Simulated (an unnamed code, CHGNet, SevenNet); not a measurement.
**CdCl2 (R-3m, No. 166): properties by level of theory**

| level (code) | equilibrium lattice constant a (Å) | lattice parameter c (Å) |
|---|---|---|
| CHGNet 0.3.0 (CHGNet) | [?] | 23.545 |
| SevenNet-0 (SevenNet) | [?] | [?] |
| LDA (unnamed code) | 3.767 | [?] |
| PBEsol (unnamed code) | 3.820 | 18.762 |
| PBE-D3(BJ) (unnamed code) | [?] | [?] |
| HSE06 (unnamed code) | 3.883 | [?] |

Q: Some entries are withheld; supply them.

A: 
- CHGNet 0.3.0 (CHGNet), equilibrium lattice constant a (Å): 3.922
- SevenNet-0 (SevenNet), equilibrium lattice constant a (Å): 3.908
- SevenNet-0 (SevenNet), lattice parameter c (Å): 19.952
- LDA (unnamed code), lattice parameter c (Å): 17.006
- PBE-D3(BJ) (unnamed code), equilibrium lattice constant a (Å): 3.856
- PBE-D3(BJ) (unnamed code), lattice parameter c (Å): 17.586
- HSE06 (unnamed code), lattice parameter c (Å): 19.688

Caveats: the cell moved over 20 % in volume from its start (CHGNet 0.3.0). The unnamed code's density-functional and Hartree–Fock values are scalar-relativistic unless marked +SOC, with PAW data made under PBE.

The computed numbers hold no vibrational or temperature effects.
